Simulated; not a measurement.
Input (B3LYP-D3(BJ)/def2-TZVP):

Input:
```yaml
crystal:
  periodic: [false, false, false]
  atoms:
    - {symbol: C, position_ang: [0.82326501, -0.08243560, -0.00336826]}
    - {symbol: C, position_ang: [-0.53980391, 0.16818233, -0.00884405]}
    - {symbol: H, position_ang: [1.56363729, 0.70770424, -0.10479282]}
    - {symbol: H, position_ang: [1.21565821, -1.09075209, 0.10350047]}
    - {symbol: H, position_ang: [-1.02444761, -0.33557236, 0.85929246]}
    - {symbol: H, position_ang: [-0.85225782, 1.20505643, -0.12059697]}
    - {symbol: H, position_ang: [-1.05066263, -0.51480745, -0.72637625]}
basis:
  gaussian:
    orbitals: def2-TZVP
hamiltonian:
  xc: b3lyp
  dispersion: d3bj
total_charge: 1
relax: {f_tol: 0.002, max_steps: 150}
```

Output:

```
WARN dft: RAYON_NUM_THREADS=1 ignored (pool sized by the plan → 1); use --threads N
Functional definition: B3LYP
integrals: 0.02 GiB planned
580 factors; their error is unknown
mean field: 0.20 GiB planned
mean field evaluation 1: about -2136.4220 eV, gradient 6.8e1 eV
mean field evaluation 2: about -2135.2108 eV, gradient 6.7e1 eV
mean field evaluation 4: about -2146.5860 eV, gradient 9.1e-1 eV
mean field evaluation 8: about -2146.5672 eV, gradient 5.7e-2 eV
mean field -2146.56719029 eV, -78.8848892475 hartree, gradient 4.9e-6 eV, S^2 0.000000; 0 other end points of the search recorded, 0 dependent functions left out
the calculation of the forces begins
reference -2146.56738351 eV, -78.8848963485 hartree; 8, 8 occupied and 84, 84 virtual orbitals, 580 factors
relax step   1: F+E_penalty+E_count = -2146.69442004 eV  Δ(F+E_penalty+E_count) = +0.000e0 eV  max|allowed force component| = 8.622e-1 eV/Å  Δτ_max = 0.0000 Å  (26 SCF iters, accepted)
these checks for a lower state are left out or cut short: starts, cluster_reference, orbital_swaps, neighbouring_geometries, increment
integrals: 0.02 GiB planned
580 factors; their error is unknown
mean field: 0.20 GiB planned
mean field evaluation 16: about -2146.6009 eV, gradient 1.2e0 eV
mean field -2146.58281795 eV, -78.8854635537 hartree, gradient 1.6e-5 eV, S^2 0.000000; 0 other end points of the search recorded, 0 dependent functions left out
the calculation of the forces begins
reference -2146.58301112 eV, -78.8854706523 hartree; 8, 8 occupied and 84, 84 virtual orbitals, 580 factors
relax step   2: F+E_penalty+E_count = -2146.71003524 eV  Δ(F+E_penalty+E_count) = -1.562e-2 eV  max|allowed force component| = 4.877e-1 eV/Å  Δτ_max = 0.0209 Å  (30 SCF iters, accepted)
these checks for a lower state are left out or cut short: starts, cluster_reference, orbital_swaps, neighbouring_geometries, increment
integrals: 0.02 GiB planned
580 factors; their error is unknown
mean field: 0.20 GiB planned
mean field -2146.58809617 eV, -78.8856575246 hartree, gradient 1.8e-5 eV, S^2 0.000000; 0 other end points of the search recorded, 0 dependent functions left out
the calculation of the forces begins
reference -2146.58828930 eV, -78.8856646220 hartree; 8, 8 occupied and 84, 84 virtual orbitals, 580 factors
relax step   3: F+E_penalty+E_count = -2146.71538504 eV  Δ(F+E_penalty+E_count) = -5.350e-3 eV  max|allowed force component| = 4.115e-2 eV/Å  Δτ_max = 0.0242 Å  (29 SCF iters, accepted)
these checks for a lower state are left out or cut short: starts, cluster_reference, orbital_swaps, neighbouring_geometries, increment
integrals: 0.02 GiB planned
580 factors; their error is unknown
mean field: 0.20 GiB planned
mean field evaluation 32: about -2146.5871 eV, gradient 4.3e-1 eV
mean field -2146.58735802 eV, -78.8856303980 hartree, gradient 1.8e-5 eV, S^2 0.000000; 0 other end points of the search recorded, 0 dependent functions left out
the calculation of the forces begins
reference -2146.58755118 eV, -78.8856374964 hartree; 8, 8 occupied and 84, 84 virtual orbitals, 580 factors
relax step   4: F+E_penalty+E_count = -2146.71462430 eV  Δ(F+E_penalty+E_count) = +7.607e-4 eV  max|allowed force component| = 1.757e-1 eV/Å  Δτ_max = 0.0091 Å  (31 SCF iters, rejected (line search))
these checks for a lower state are left out or cut short: starts, cluster_reference, orbital_swaps, neighbouring_geometries, increment
integrals: 0.02 GiB planned
580 factors; their error is unknown
mean field: 0.20 GiB planned
mean field -2146.58807623 eV, -78.8856567916 hartree, gradient 1.8e-5 eV, S^2 0.000000; 0 other end points of the search recorded, 0 dependent functions left out
the calculation of the forces begins
reference -2146.58826940 eV, -78.8856638905 hartree; 8, 8 occupied and 84, 84 virtual orbitals, 580 factors
relax step   5: F+E_penalty+E_count = -2146.71533347 eV  Δ(F+E_penalty+E_count) = +5.157e-5 eV  max|allowed force component| = 6.175e-2 eV/Å  Δτ_max = 0.0046 Å  (31 SCF iters, rejected (line search))
these checks for a lower state are left out or cut short: starts, cluster_reference, orbital_swaps, neighbouring_geometries, increment
integrals: 0.02 GiB planned
580 factors; their error is unknown
[...]
integrals: 0.02 GiB planned
580 factors; their error is unknown
mean field: 0.20 GiB planned
mean field -2146.59744468 eV, -78.8860010759 hartree, gradient 1.7e-5 eV, S^2 0.000000; 0 other end points of the search recorded, 0 dependent functions left out
the calculation of the forces begins
reference -2146.59763880 eV, -78.8860082097 hartree; 8, 8 occupied and 84, 84 virtual orbitals, 580 factors
relax step  11: F+E_penalty+E_count = -2146.72486905 eV  Δ(F+E_penalty+E_count) = -8.717e-3 eV  max|allowed force component| = 3.197e-1 eV/Å  Δτ_max = 0.1311 Å  (35 SCF iters, accepted)
these checks for a lower state are left out or cut short: starts, cluster_reference, orbital_swaps, neighbouring_geometries, increment
integrals: 0.02 GiB planned
580 factors; their error is unknown
mean field: 0.20 GiB planned
mean field -2146.60185186 eV, -78.8861630370 hartree, gradient 1.5e-5 eV, S^2 0.000000; 0 other end points of the search recorded, 0 dependent functions left out
the calculation of the forces begins
reference -2146.60204603 eV, -78.8861701724 hartree; 8, 8 occupied and 84, 84 virtual orbitals, 580 factors
relax step  12: F+E_penalty+E_count = -2146.72930880 eV  Δ(F+E_penalty+E_count) = -4.440e-3 eV  max|allowed force component| = 6.640e-1 eV/Å  Δτ_max = 0.1941 Å  (34 SCF iters, accepted)
these checks for a lower state are left out or cut short: starts, cluster_reference, orbital_swaps, neighbouring_geometries, increment
integrals: 0.02 GiB planned
580 factors; their error is unknown
mean field: 0.20 GiB planned
mean field evaluation 96: about -2146.6479 eV, gradient 8.0e-2 eV
mean field -2146.62484471 eV, -78.8870080085 hartree, gradient 8.1e-6 eV, S^2 0.000000; 0 other end points of the search recorded, 0 dependent functions left out
the calculation of the forces begins
reference -2146.62503880 eV, -78.8870151410 hartree; 8, 8 occupied and 84, 84 virtual orbitals, 580 factors
relax step  13: F+E_penalty+E_count = -2146.75258164 eV  Δ(F+E_penalty+E_count) = -2.327e-2 eV  max|allowed force component| = 3.682e-1 eV/Å  Δτ_max = 0.0752 Å  (30 SCF iters, accepted)
these checks for a lower state are left out or cut short: starts, cluster_reference, orbital_swaps, neighbouring_geometries, increment
integrals: 0.02 GiB planned
580 factors; their error is unknown
mean field: 0.20 GiB planned
mean field -2146.67194200 eV, -78.8887388021 hartree, gradient 1.8e-5 eV, S^2 0.000000; 0 other end points of the search recorded, 0 dependent functions left out
the calculation of the forces begins
reference -2146.67213270 eV, -78.8887458101 hartree; 8, 8 occupied and 84, 84 virtual orbitals, 580 factors
relax step  14: F+E_penalty+E_count = -2146.79995701 eV  Δ(F+E_penalty+E_count) = -4.738e-2 eV  max|allowed force component| = 3.785e-1 eV/Å  Δτ_max = 0.1759 Å  (35 SCF iters, accepted)
these checks for a lower state are left out or cut short: starts, cluster_reference, orbital_swaps, neighbouring_geometries, increment
integrals: 0.02 GiB planned
580 factors; their error is unknown
mean field: 0.20 GiB planned
mean field -2146.66443796 eV, -78.8884630337 hartree, gradient 1.5e-5 eV, S^2 0.000000; 0 other end points of the search recorded, 0 dependent functions left out
the calculation of the forces begins
reference -2146.66462884 eV, -78.8884700483 hartree; 8, 8 occupied and 84, 84 virtual orbitals, 580 factors
relax step  15: F+E_penalty+E_count = -2146.79187641 eV  Δ(F+E_penalty+E_count) = +8.081e-3 eV  max|allowed force component| = 1.033e0 eV/Å  Δτ_max = 0.1950 Å  (29 SCF iters, rejected (line search))
these checks for a lower state are left out or cut short: starts, cluster_reference, orbital_swaps, neighbouring_geometries, increment
integrals: 0.02 GiB planned
580 factors; their error is unknown
mean field: 0.20 GiB planned
mean field -2146.69818330 eV, -78.8897031519 hartree, gradient 1.8e-5 eV, S^2 0.000000; 0 other end points of the search recorded, 0 dependent functions left out
the calculation of the forces begins
reference -2146.69837313 eV, -78.8897101280 hartree; 8, 8 occupied and 84, 84 virtual orbitals, 580 factors
relax step  16: F+E_penalty+E_count = -2146.82600859 eV  Δ(F+E_penalty+E_count) = -2.605e-2 eV  max|allowed force component| = 2.689e-1 eV/Å  Δτ_max = 0.0974 Å  (29 SCF iters, accepted)
these checks for a lower state are left out or cut short: starts, cluster_reference, orbital_swaps, neighbouring_geometries, increment
integrals: 0.02 GiB planned
580 factors; their error is unknown
mean field: 0.20 GiB planned
mean field evaluation 128: about -2146.7256 eV, gradient 5.5e-3 eV
mean field -2146.72563958 eV, -78.8907121518 hartree, gradient 2.1e-5 eV, S^2 0.000000; 0 other end points of the search recorded, 0 dependent functions left out
the calculation of the forces begins
reference -2146.72582868 eV, -78.8907191010 hartree; 8, 8 occupied and 84, 84 virtual orbitals, 580 factors
relax step  17: F+E_penalty+E_count = -2146.85201664 eV  Δ(F+E_penalty+E_count) = -2.601e-2 eV  max|allowed force component| = 1.592e-1 eV/Å  Δτ_max = 0.0953 Å  (29 SCF iters, accepted)
these checks for a lower state are left out or cut short: starts, cluster_reference, orbital_swaps, neighbouring_geometries, increment
integrals: 0.02 GiB planned
580 factors; their error is unknown
mean field: 0.20 GiB planned
mean field -2146.74835021 eV, -78.8915467520 hartree, gradient 9.9e-6 eV, S^2 0.000000; 0 other end points of the search recorded, 0 dependent functions left out
the calculation of the forces begins
reference -2146.74853831 eV, -78.8915536646 hartree; 8, 8 occupied and 84, 84 virtual orbitals, 580 factors
relax step  18: F+E_penalty+E_count = -2146.86864833 eV  Δ(F+E_penalty+E_count) = -1.663e-2 eV  max|allowed force component| = 1.922e-1 eV/Å  Δτ_max = 0.1458 Å  (29 SCF iters, accepted)
these checks for a lower state are left out or cut short: starts, cluster_reference, orbital_swaps, neighbouring_geometries, increment
integrals: 0.02 GiB planned
580 factors; their error is unknown
mean field: 0.20 GiB planned
mean field -2146.75739957 eV, -78.8918793098 hartree, gradient 1.9e-5 eV, S^2 0.000000; 0 other end points of the search recorded, 0 dependent functions left out
the calculation of the forces begins
reference -2146.75758770 eV, -78.8918862234 hartree; 8, 8 occupied and 84, 84 virtual orbitals, 580 factors
relax step  19: F+E_penalty+E_count = -2146.87797885 eV  Δ(F+E_penalty+E_count) = -9.331e-3 eV  max|allowed force component| = 3.323e-2 eV/Å  Δτ_max = 0.0340 Å  (30 SCF iters, accepted)
these checks for a lower state are left out or cut short: starts, cluster_reference, orbital_swaps, neighbouring_geometries, increment
integrals: 0.02 GiB planned
580 factors; their error is unknown
mean field: 0.20 GiB planned
mean field -2146.75759838 eV, -78.8918866158 hartree, gradient 2.7e-5 eV, S^2 0.000000; 0 other end points of the search recorded, 0 dependent functions left out
the calculation of the forces begins
reference -2146.75778649 eV, -78.8918935288 hartree; 8, 8 occupied and 84, 84 virtual orbitals, 580 factors
relax step  20: F+E_penalty+E_count = -2146.87809463 eV  Δ(F+E_penalty+E_count) = -1.158e-4 eV  max|allowed force component| = 2.353e-2 eV/Å  Δτ_max = 0.0049 Å  (30 SCF iters, accepted)
these checks for a lower state are left out or cut short: starts, cluster_reference, orbital_swaps, neighbouring_geometries, increment
integrals: 0.02 GiB planned
580 factors; their error is unknown
mean field: 0.20 GiB planned
mean field -2146.75760456 eV, -78.8918868431 hartree, gradient 2.6e-5 eV, S^2 0.000000; 0 other end points of the search recorded, 0 dependent functions left out
the calculation of the forces begins
reference -2146.75779267 eV, -78.8918937558 hartree; 8, 8 occupied and 84, 84 virtual orbitals, 580 factors
relax step  21: F+E_penalty+E_count = -2146.87812291 eV  Δ(F+E_penalty+E_count) = -2.828e-5 eV  max|allowed force component| = 2.129e-3 eV/Å  Δτ_max = 0.0012 Å  (30 SCF iters, accepted)
these checks for a lower state are left out or cut short: starts, cluster_reference, orbital_swaps, neighbouring_geometries, increment
integrals: 0.02 GiB planned
580 factors; their error is unknown
mean field: 0.20 GiB planned
mean field evaluation 160: about -2146.7797 eV, gradient 1.8e-4 eV
mean field -2146.75760385 eV, -78.8918868170 hartree, gradient 2.7e-5 eV, S^2 0.000000; 0 other end points of the search recorded, 0 dependent functions left out
the calculation of the forces begins
reference -2146.75779196 eV, -78.8918937297 hartree; 8, 8 occupied and 84, 84 virtual orbitals, 580 factors
relax step  22: F+E_penalty+E_count = -2146.87812303 eV  Δ(F+E_penalty+E_count) = -1.253e-7 eV  max|allowed force component| = 2.042e-4 eV/Å  Δτ_max = 0.0001 Å  (30 SCF iters, accepted)
integrals: 0.02 GiB planned
580 factors; their error is unknown
mean field: 0.20 GiB planned
mean field -2146.75760385 eV, -78.8918868170 hartree, gradient 1.9e-5 eV, S^2 0.000000; 1 other end points of the search recorded, 0 dependent functions left out
the calculation of the forces begins
reference -2146.75779196 eV, -78.8918937297 hartree; 8, 8 occupied and 84, 84 virtual orbitals, 580 factors
Total energy: -2146.87831114 eV, -78.8963227280 hartree
Atom 0 at     0.713384    -0.115558    -0.030989 Å, force    -0.000204     0.000020    -0.000021 eV/Å
Atom 1 at    -0.572447     0.248438     0.299888 Å, force     0.000132    -0.000037    -0.000107 eV/Å
Atom 2 at     1.365171     0.570722    -0.563847 Å, force    -0.000020    -0.000035     0.000059 eV/Å
Atom 3 at     1.105663    -1.087965     0.252360 Å, force    -0.000018     0.000067    -0.000023 eV/Å
Atom 4 at    -1.217615    -0.430293     0.850187 Å, force     0.000045     0.000072    -0.000017 eV/Å
Atom 5 at    -0.958093     1.228398     0.033985 Å, force     0.000036    -0.000121     0.000033 eV/Å
Atom 6 at    -0.300674    -0.356365    -0.842769 Å, force     0.000030     0.000033     0.000077 eV/Å
Dipole moment:    -0.049862    -0.056798    -0.131277 e Å
```
